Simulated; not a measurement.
The pair A = C2H4 (SMILES C=C) (first 6 atoms), B = C2H4 (SMILES C=C); geometry from B3LYP-D3(BJ)/def2-TZVP.
(charge 0, multiplicity 1):
```tsv
atom	x (Å)	y (Å)	z (Å)
C	0.7226	0.1054	0.5433
C	-0.5615	-0.2180	0.4987
H	1.3121	0.2184	-0.3585
H	1.2377	0.2709	1.4817
H	-1.1537	-0.3316	1.3985
H	-1.0740	-0.3826	-0.4415
C	-0.2415	0.6980	4.2529
C	0.0812	-0.5859	4.3049
H	-0.3414	1.2242	3.3113
H	-0.4193	1.2765	5.1515
H	0.1804	-1.1095	5.2482
H	0.2595	-1.1671	3.4083
```

Correlated levels freeze the cores. MP2 and its Hartree–Fock in aug-cc-pVTZ are density fitted.

The values were computed with an electronic-structure code. Each number belongs to the level named beside it.

The counterpoise-corrected interaction energy is E(AB) − E(A in the pair's basis) − E(B in the pair's basis). Total energies (hartree):

```tsv
level	AB	A in the pair's basis	B in the pair's basis
HF/aug-cc-pVDZ	-156.0866754	-78.0438792	-78.0438792
MP2/aug-cc-pVDZ	-156.6592589	-78.3286826	-78.3286829
HF/aug-cc-pVTZ	-156.1287127	-78.0649023	-78.0649021
MP2/aug-cc-pVTZ	-156.8115550	-78.4046293	-78.4046293
CCSD(T)/aug-cc-pVDZ	-156.7395199	-78.3688814	-78.3688818
```

Q: Work out the counterpoise-corrected interaction energy at the basis-set limit: extrapolate the MP2 correlation part as X⁻³, take Hartree–Fock from the larger set, and add the CCSD(T) − MP2 difference of aug-cc-pVDZ.

A: 
1. Differences (1 hartree = 627.509 kcal/mol): HF/aug-cc-pVDZ 0.680; MP2/aug-cc-pVDZ -1.188; HF/aug-cc-pVTZ 0.685; MP2/aug-cc-pVTZ -1.441; CCSD(T)/aug-cc-pVDZ -1.102.
2. Correlation parts, MP2 less HF: -1.868 in aug-cc-pVDZ (X = 2), -2.126 in aug-cc-pVTZ (X = 3).
3. Limit (3³·(-2.126) − 2³·(-1.868))/(3³ − 2³) = -2.235; with HF/aug-cc-pVTZ it gives -1.550.
4. CCSD(T) less MP2 in aug-cc-pVDZ: 0.086.
Result: -1.46 kcal/mol, against -1.19 at MP2/aug-cc-pVDZ. It is an estimate of this method's limit, not of the exact value.
